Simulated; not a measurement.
System: chalcopyrite AgGaSe2. Method: rVV10 (PAW).

Settings: plane-wave cutoff 520 eV, 8×8×8 k mesh, Fermi–Dirac smearing 0.01 eV, no spin polarisation, scalar-relativistic PAW data made under PBE.

Properties against volume:

Shape and atoms are relaxed at each volume.

| V (Å³/atom) | P (GPa) | c (Å) | a (Å) |
|---|---|---|---|
| 24.966 | 2.32 | 11.028 | 6.018 |
| 25.486 | 1.10 | 11.152 | 6.047 |
| 26.006 | 0.01 | 11.250 | 6.082 |
| 26.526 | -0.97 | 11.341 | 6.118 |
| 27.046 | -1.84 | 11.437 | 6.151 |

Note: the gap of the solid is closed in this run; this level leaves the solid without a gap, although one is measured; the bulk modulus comes from volumes at which shape and atoms were relaxed.

The program is a code for electronic structure.
